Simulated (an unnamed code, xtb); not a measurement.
**Isomers of C4H6FN in order of energy**

10 gas-phase structures of C4H6FN, from a drawn sample of its isomers (lower ones may exist). Each was relaxed with GFN2-xTB; where two conformers were screened, the lower at r2SCAN-D4/def2-SVP//GFN2-xTB is listed:

A. `[H]/N=C/C(F)=C\C`, a singlet
B. `C[C@H](F)CC#N`, a singlet
C. `[H]/N=C\C(=C)CF`, a singlet
D. `C=N/C=C(\C)F`, a singlet
E. `C=NCC(=C)F`, a singlet
F. `[H]/N=C\C(F)=C/C`, a singlet
G. `CC[C@H](F)C#N`, a singlet
H. `C=N[C@@H]1C[C@H]1F`, a singlet
I. `C=N/C=C/CF`, a singlet
J. `FC=C1CNC1`, a singlet

Q: Estimate their order in r2SCAN-D4/def2-SVP//GFN2-xTB energy at these geometries, lowest first.

A: Calculated order at r2SCAN-D4/def2-SVP//GFN2-xTB: B (0.0), G (26.1), F (62.2), D (68.4), A (69.1), C (90.5), I (107.4), E (112.3), H (132.3), J (160.2) kJ/mol. Less than 1 kcal/mol parts D and A, so the order within that pair means little.

Energies above the lowest of each column, in kJ/mol; the last columns are at r2SCAN-D4/def2-SVP geometries and were run for some of them only (a dash: not run or not comparable):

| structure | GFN2-xTB | HF/STO-3G | r2SCAN-D4/def2-SVP//GFN2-xTB | r2SCAN-D4/def2-SVP | CCSD(T)/def2-SVP + ΔMP2/def2-TZVPP |
| --- | --- | --- | --- | --- | --- |
| B | 0.0 | 0.0 | 0.0 | 0.0 | 0.0 |
| G | 28.1 | 11.7 | 26.1 | 26.1 | 25.7 |
| F | 65.0 | 179.5 | 62.2 | 61.1 | 87.6 |
| D | 41.3 | 176.6 | 68.4 | 69.2 | – |
| A | 61.8 | 187.4 | 69.1 | – | – |
| C | 82.9 | 217.9 | 90.5 | – | – |
| I | 70.5 | 221.9 | 107.4 | – | – |
| E | 79.6 | 211.7 | 112.3 | – | – |
| H | 59.6 | 201.2 | 132.3 | – | – |
| J | 70.7 | 160.4 | 160.2 | – | – |

Every level run on B puts it lowest or level with the lowest. Some further structures that were screened fall inside this span and aren't listed. Flexible structures stand in one conformer each, not always the lowest. Frequencies (GFN2-xTB) were run for B, F, G alone. ΔMP2 is the change of the MP2 energy from the smaller to the larger basis.

Over these structures GFN2-xTB departs from r2SCAN-D4/def2-SVP//GFN2-xTB by 24.9 kJ/mol on average once a common shift is removed. The r2SCAN-D4/def2-SVP//GFN2-xTB energy: about 1.4 s on a shared host (unnamed code, xtb 6.7.1).

Hardware used for the timed runs behind this: 2 threads of Intel Xeon Platinum 8375C (Ice Lake). The machines were shared with other jobs. The unnamed code was a development build.
